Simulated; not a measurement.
**SbH$_{2}$⁻, triplet: the ladder up to UCCSDT(Q)**

Geometry: displaced at random from a stationary point.

```yaml
atoms:
  - { symbol: Sb, position_ang: [-0.0154, -0.0090, 0.0216] }
  - { symbol: H, position_ang: [-0.0163, -0.0252, -2.1004] }
  - { symbol: H, position_ang: [0.0317, 0.0342, 2.0788] }
```

Basis def2-SVPD with its core potentials. Only valence electrons are correlated (noble-gas cores and the filled d shells of p-block atoms frozen), which leaves 8 electrons in 39 orbitals. Prefix R: restricted or restricted open-shell reference; prefix U: unrestricted. Active spaces: valence = (8e, 6o) chosen from the atoms' valence shells. No spin–orbit coupling is included; scalar relativity enters through the core potentials alone.

Full CI isn't at hand for all of this; UCCSDT(Q) serves as the reference, and is uncertain by the last step of the cluster series or more. The frozen core follows each run's orbitals, which can shift R against U totals by a few meV for light atoms and by up to 0.1 eV past Ca.

```
UHF ⟨S²⟩                          : 2.018
T1 diagnostic (RCCSD)             : 0.0236
largest doubles amplitude (RCCSD) : 0.074
T1 diagnostic (UCCSD)             : 0.0190
```

Problem. From what is known of these methods and the diagnostics, rank them by the size of their error in total energy against UCCSDT(Q) in def2-SVPD, smallest first (an estimate: the text doesn't fix the numbers).
A. UMP2
B. UCCSD(T)
C. UCCSD
D. UCCSDT
E. UHF

Solution. D (0.5 kJ/mol), B (2.8 kJ/mol), C (12.5 kJ/mol), A (84.6 kJ/mol), E (358.0 kJ/mol).

All errors are against UCCSDT(Q) in def2-SVPD. Within each family the higher level lies nearer, as is usual though not guaranteed.

Natural occupations of CASSCF (valence space) about the gap: 1.999 1.996 1.953 1.003 1.000 0.050; effectively unpaired electrons, Σ n²(2−n)², 2.02.

Time and hardware: 127 timed runs behind this (inputs of 3 atoms) took 0.57 to 32 s of wall time each (median 5.5 s), on one thread of Arm Neoverse V1. Among them: CCSD(T)/def2-SVPD (14 runs), 1.5 to 12 s each; CCSDT(Q)/def2-SVPD (14 runs), 8 to 32 s each. Launch command: `dft run in.yaml --threads 1 --pin off --events-out ev --progress --plain --max-ram 2393MiB`. The times give a sense of scale, and aren't a controlled comparison. The hosts were shared, so the times are rough. The program was a development build.
